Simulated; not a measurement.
Job for the program: R-PBE0/def2-TZVPPD on C2H4 (SMILES C=C) with ghost functions, monomers drawn apart or pushed together. Files ending in .json are basis or fitting sets from the Basis Set Exchange.

Input:
```yaml
crystal:
  periodic: [false, false, false]
  atoms:
    - {symbol: C, position_ang: [-0.52687446, 0.02651517, 4.45425498]}
    - {symbol: C, position_ang: [0.49883739, 0.01181913, 5.29228933]}
    - {symbol: H, position_ang: [-0.91724139, -0.88300848, 4.01429007]}
    - {symbol: H, position_ang: [-1.01763993, 0.94939077, 4.16994113]}
    - {symbol: H, position_ang: [0.88974654, 0.92220478, 5.73053005]}
    - {symbol: H, position_ang: [0.99017719, -0.91135004, 5.57510650]}
basis:
  gaussian:
    orbitals: def2-TZVPPD.json
    ghost_atoms:
      - {symbol: C, position_ang: [0.01115426, -0.01386974, -0.44916871]}
      - {symbol: H, position_ang: [0.57465502, 0.14076704, 0.46940554]}
      - {symbol: H, position_ang: [0.58796746, 0.34760544, -1.29957537]}
      - {symbol: H, position_ang: [-0.19266256, -1.07662218, -0.57515471]}
      - {symbol: H, position_ang: [-0.93059133, 0.53087423, -0.39220906]}
hamiltonian:
  xc: {name: PBE0}
scf: {lower_state_search: off}
```

The head of its log:

```
WARN dft: RAYON_NUM_THREADS=2 ignored (pool sized by the plan → 2); use --threads N
Functional definition: PBE0
these checks for a lower state are left out or cut short: stability, starts, cluster_reference, orbital_swaps, neighbouring_geometries, increment
integrals: 0.09 GiB planned
948 factors; their error is unknown
mean field: 1.04 GiB planned
mean field evaluation 1: about -2131.6238 eV, gradient 4.5e1 eV
mean field evaluation 2: about -2130.6879 eV, gradient 4.7e1 eV
```

**Question.** What total energy does the run end on?

**Answer.** -78.5137 hartree.
